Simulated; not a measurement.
`CC1(F)C=N1` + H₂ → `CC1C=N1` + H–F at 600 K and 1 bar (hydrogenolysis of a C–F bond).

Isolated molecules relaxed with PBE0-D4/def2-TZVP; ΔE leaves out vibrations. CCSD(T)/CBS is the MP2 limit (def2-TZVPP, def2-QZVPP) plus CCSD(T) − MP2 in def2-TZVPP, frozen cores. This one scheme is used for every species.

```tsv
species	CCSD(T)/CBS energy (Eh)	H − E (kJ/mol)	S (J/(mol·K))
`CC1(F)C=N1`	-270.97864	219.4	366.1
H₂	-1.17544	43.9	150.8
`CC1C=N1`	-171.78490	234.9	342.9
H–F	-100.39570	42.3	194.0
```

H − E and S are ideal-gas, rigid-rotor, harmonic terms from PBE0-D4/def2-TZVP, for one conformer and one mirror image of each species. For small species the MP2-based limit differs from directly extrapolated CCSD(T) by up to some mEh (0.8 for H₂); such offsets cancel only in part. 1 Eh = 2625.50 kJ/mol, R = 8.31446 J/(mol·K).

Task: By hand: ΔE, ΔH, ΔS and ΔG.

Result: ΔE = (-171.78490) + (-100.39570) − (-270.97864) − (-1.17544) = -0.02652 Eh = -69.6 kJ/mol. Δ(H − E) = 234.9 + 42.3 − 219.4 − 43.9 = 13.9, so ΔH = -55.7 kJ/mol. ΔS = 342.9 + 194.0 − 366.1 − 150.8 = 20.0 J/(mol·K). ΔG = -55.7 − 600 × (20.0)/1000 = -67.7 kJ/mol.

Task: By hand: the equilibrium constant, and the temperature at which ΔG would vanish if ΔH and ΔS stayed fixed.

Result: log₁₀ K = −ΔG/(RT ln 10) = 5.9. ΔH and −TΔS have one sign here, so there is no such temperature.

ΔH outweighs TΔS. A doubt of 5 kJ/mol in ΔE shifts log₁₀ K by 0.4 here. Other conformers and mirror images would add mixing entropy, several J/(mol·K) or more a flexible species. These are equilibria of isolated gas molecules and say nothing of rates. Largest T1 diagnostic: 0.011 (customary marks: 0.02 for closed shells, 0.045 for open ones).

Wall times of runs on species here (2 to 9 atoms): CCSD(T)/def2-QZVPP single point (2 runs), 0.15 to 0.75 s each; PBE0-D4/def2-TZVPP single point (4 runs), 0.05 to 2.6 s each; PBE0-D4/def2-TZVP relaxation (4 runs), 0.15 to 20 s each; MP2/def2-QZVPP single point (2 runs), 19 to 23 s each; CCSD(T)/def2-TZVPP single point (4 runs), 0.1 to 82 s each; PBE0-D4/def2-TZVP vibrational analysis (4 runs), 0.15 s to 1.9 min each. They ran on 2 threads of Arm Neoverse V1 or Intel Xeon Platinum 8488C (where recorded). Some hosts were shared, and the program was a development build.
